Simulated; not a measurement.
Pulling on the Cl1–H2 bond in HCl (multiplicity 1 held). Energies count from the point at 1.282 Å.


Unrestricted levels (U-) break spin symmetry where that is lower. Active spaces are followed from rest. Levels need not reach the same state.

Frozen-core correlation.

Codes used: unnamed code (Gaussian orbitals). Each number belongs to the level named beside it.

Give the energy at R = 5.128 Å at the level U-r2SCAN/cc-pV(T+d)Z.

444 kJ/mol

Doubts at one or more of the structures used: a spin-contaminated determinant (U-r2SCAN/cc-pV(T+d)Z).

The program is an electronic-structure code.
